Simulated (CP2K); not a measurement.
# GFN2-xTB run of C2H2FN (SMILES NC#CF)

What is the vertical ionisation energy of C2H2FN at GFN2-xTB? 

The results are computed with CP2K 2026.2.

1 further run of the same task is left out (set aside as unsound or not needed).

## 1. The system as given

The species is C2H2FN (6 atoms), meant as a singlet with charge 0. SMILES: `NC#CF`. Geometry: relaxed at GFN2-xTB.

Bond lengths: N1–C2 1.345 Å, C2–C3 1.203 Å, C3–F4 1.301 Å, N1–H5 1.011 Å, N1–H6 1.012 Å. Angles: N1–C2–C3 161.4°, C2–C3–F4 160.8°, C2–N1–H5 113.5°, C2–N1–H6 113.9°, H5–N1–H6 112.8°.

## 2. Energy and forces at GFN2-xTB

molecule.pdb

```
HETATM    1 N    MOL A   1      -0.427   1.022  -0.242  1.00  0.00           N
HETATM    2 C    MOL A   1       0.069  -0.192   0.056  1.00  0.00           C
HETATM    3 C    MOL A   1       0.211  -1.386   0.101  1.00  0.00           C
HETATM    4 F    MOL A   1       0.716  -2.554   0.371  1.00  0.00           F
HETATM    5 H    MOL A   1       0.171   1.564  -0.851  1.00  0.00           H
HETATM    6 H    MOL A   1      -0.741   1.545   0.565  1.00  0.00           H
END
```

job.inp

```
&GLOBAL
  PROJECT job
  RUN_TYPE ENERGY_FORCE
  PRINT_LEVEL MEDIUM
&END GLOBAL

&FORCE_EVAL
  METHOD QS
  &DFT
    &QS
      METHOD XTB
      EPS_DEFAULT 1.0E-10
      &XTB
        GFN_TYPE TBLITE
        &TBLITE
          METHOD GFN2
        &END TBLITE
        CHECK_ATOMIC_CHARGES F
      &END XTB
    &END QS
    &POISSON
      PERIODIC NONE
      POISSON_SOLVER ANALYTIC
    &END POISSON
    &SCF
      SCF_GUESS ATOMIC
      EPS_SCF 1.0E-06
      MAX_SCF 150
      ADDED_MOS 4
      &DIAGONALIZATION
        ALGORITHM STANDARD
      &END DIAGONALIZATION
      &MIXING
        METHOD DIRECT_P_MIXING
        ALPHA 0.4
      &END MIXING
      &SMEAR ON
        METHOD FERMI_DIRAC
        ELECTRONIC_TEMPERATURE [K] 300
      &END SMEAR
    &END SCF
    &PRINT
      &MOMENTS
        PERIODIC F
        REFERENCE COM
        MAX_MOMENT 1
      &END MOMENTS
      &MO ON
        ENERGIES T
        OCCUPATION_NUMBERS T
        NDIGITS 6
        &EACH
          QS_SCF 0
        &END EACH
        ADD_LAST NUMERIC
      &END MO
      &HIRSHFELD OFF
      &END HIRSHFELD
    &END PRINT
  &END DFT
  &SUBSYS
    &CELL
      ABC 17.5 20.1 17.4
      PERIODIC NONE
    &END CELL
    &TOPOLOGY
      COORD_FILE_NAME molecule.pdb
      COORD_FILE_FORMAT PDB
      CONN_FILE_FORMAT OFF
      &CENTER_COORDINATES
      &END CENTER_COORDINATES
    &END TOPOLOGY
  &END SUBSYS
  &PRINT
    &FORCES ON
    &END FORCES
  &END PRINT
&END FORCE_EVAL
```

Command:

```
$ OMP_NUM_THREADS=1 cp2k.psmp -i job.inp > job.out 2>&1
```

What it wrote:

```text
CP2K| version string:                                       CP2K version 2026.2
[...]
 GLOBAL| Method name                                                        CP2K
[...]
 GLOBAL| Run type                                                   ENERGY_FORCE
[...]
                             - Atoms:                                          6
[...]
                             - Spherical basis functions:                     18
[...]
 Number of electrons:                                                         22
[...]
  *** SCF run converged in    11 steps ***
[...]
  Fermi energy:                                                -0.18483099008959
[...]
 TB_DIPOLE| Moment [Debye]         -0.49078124       2.95206197      -0.22840822
 TB_DIPOLE| Derivative [a.u.]       0.00000000       0.00000000       0.00000000
[...]
 ENERGY| Total FORCE_EVAL ( QS ) energy [hartree]            -12.858856357359107
 FORCES| Atomic forces [hartree/bohr]
 FORCES|   Atom     x               y               z               |f|
 FORCES|      1 -6.06657428E-04  1.12244122E-04  4.74581702E-04   7.78369944E-04
 FORCES|      2  3.62328669E-04 -7.37068705E-04 -4.13006265E-04   9.19307628E-04
 FORCES|      3  1.99709741E-05  3.71270965E-04 -5.19713357E-04   6.39017169E-04
 FORCES|      4 -1.30908621E-04  5.08463957E-05  5.75636860E-04   5.92520225E-04
 FORCES|      5  1.34656012E-04  3.31994809E-04 -3.04993108E-05   3.59559456E-04
 FORCES|      6  2.20610394E-04 -1.29287586E-04 -8.69996291E-05   2.70098429E-04
 FORCES| Sum    -3.64834031E-17 -6.41305585E-17 -1.12757026E-17
 FORCES| Total atomic force                                       7.46385202E-17
[...]
```

It took 0.89 s on 1 thread of Intel Xeon at 2.60GHz (Ice Lake), shared host; peak memory 0.19 GiB.

## 3. The doublet cation at the same level

molecule.pdb is that of step 2.

mol.inp

```
&GLOBAL
  PROJECT mol
  RUN_TYPE ENERGY_FORCE
  PRINT_LEVEL MEDIUM
&END GLOBAL

&FORCE_EVAL
  METHOD QUICKSTEP
  &DFT
    CHARGE 1
    MULTIPLICITY 2
    SPIN_POLARIZED T
    &QS
      METHOD XTB
      EPS_DEFAULT 1.0E-10
      &XTB
        GFN_TYPE TBLITE
        &TBLITE
          METHOD GFN2
        &END TBLITE
        CHECK_ATOMIC_CHARGES F
      &END XTB
    &END QS
    &POISSON
      PERIODIC NONE
      POISSON_SOLVER ANALYTIC
    &END POISSON
    &SCF
      SCF_GUESS ATOMIC
      EPS_SCF 1.0E-06
      MAX_SCF 150
      ADDED_MOS 4
      &DIAGONALIZATION
        ALGORITHM STANDARD
      &END DIAGONALIZATION
      &MIXING
        METHOD DIRECT_P_MIXING
        ALPHA 0.4
      &END MIXING
    &END SCF
    &PRINT
      &MOMENTS
        PERIODIC F
        REFERENCE COM
        MAX_MOMENT 1
      &END MOMENTS
      &MO ON
        ENERGIES T
        OCCUPATION_NUMBERS T
        NDIGITS 6
        &EACH
          QS_SCF 0
        &END EACH
        ADD_LAST NUMERIC
      &END MO
      &HIRSHFELD OFF
      &END HIRSHFELD
    &END PRINT
  &END DFT
  &SUBSYS
    &CELL
      ABC 17.5 20.1 17.4
      PERIODIC NONE
    &END CELL
    &TOPOLOGY
      COORD_FILE_NAME molecule.pdb
      COORD_FILE_FORMAT PDB
      CONN_FILE_FORMAT OFF
      &CENTER_COORDINATES
      &END CENTER_COORDINATES
    &END TOPOLOGY
  &END SUBSYS
  &PRINT
    &FORCES ON
    &END FORCES
  &END PRINT
&END FORCE_EVAL
```

Command:

```
$ OMP_NUM_THREADS=1 cp2k.psmp -i mol.inp -o mol.out
```

What it wrote:

```text
CP2K| version string:                                       CP2K version 2026.2
[...]
 GLOBAL| Method name                                                        CP2K
[...]
 GLOBAL| Run type                                                   ENERGY_FORCE
[...]
                             - Atoms:                                          6
[...]
                             - Spherical basis functions:                     18
[...]
 Number of electrons:                                                         11
[...]
  *** SCF run converged in    15 steps ***
[...]
  Fermi energy:                                                -0.67852055991056
[...]
 TB_DIPOLE| Moment [Debye]         -1.10744262       5.82880650      -0.54578514
 TB_DIPOLE| Derivative [a.u.]       0.00000000       0.00000000       0.00000000
[...]
 ENERGY| Total FORCE_EVAL ( QS ) energy [hartree]            -12.336684733341857
 FORCES| Atomic forces [hartree/bohr]
 FORCES|   Atom     x               y               z               |f|
 FORCES|      1  3.85189220E-02 -4.80660861E-02  2.48856835E-02   6.64330733E-02
 FORCES|      2 -3.82706962E-02  8.67807476E-02 -2.27827578E-02   9.75428029E-02
 FORCES|      3  3.74689330E-02 -9.58794020E-02  1.94334361E-02   1.04758957E-01
 FORCES|      4 -2.45786585E-02  4.68871385E-02 -1.29038614E-02   5.44887497E-02
 FORCES|      5 -2.91247768E-04  5.49860221E-03 -1.41114905E-02   1.51477265E-02
 FORCES|      6 -1.28472524E-02  4.77899983E-03  5.47899030E-03   1.47617773E-02
 FORCES| Sum     3.64291930E-17  4.11129464E-16 -2.77555756E-17
 FORCES| Total atomic force                                       4.13672448E-16
[...]
```

Run time: 0.93 s. Hardware: 1 thread of Intel Xeon at 2.60GHz (Ice Lake), shared host; peak memory 0.19 GiB.

## 4. Outcome

At GFN2-xTB:

| quantity | value |
| --- | --- |
| singlet C2H2FN: total energy | -12.85886 Eh |
| singlet C2H2FN: dipole moment (from atomic charges alone) | 3.00 D |
| singlet C2H2FN: HOMO energy | -10.17 eV |
| singlet C2H2FN: LUMO energy | -4.13 eV |
| singlet C2H2FN: HOMO–LUMO gap | 6.04 eV |
| singlet C2H2FN: largest force on an atom | 0.047 eV/Å |
| doublet cation: total energy | -12.33668 Eh |
| doublet cation: HOMO energy (highest over α and β) | -18.68 eV |
| doublet cation: LUMO energy (lowest over α and β) | -18.24 eV |
| doublet cation: largest force on an atom | 5.387 eV/Å |
| vertical ionisation energy (to the doublet cation) | 14.209 eV |

In words: The vertical ionisation energy comes to 14.21 eV (1371 kJ/mol). No empirical shift is applied, and without it xTB methods put this difference several eV too high. The dipole (singlet C2H2FN) comes from point charges on the atoms alone, without atomic dipoles, so it is partial.
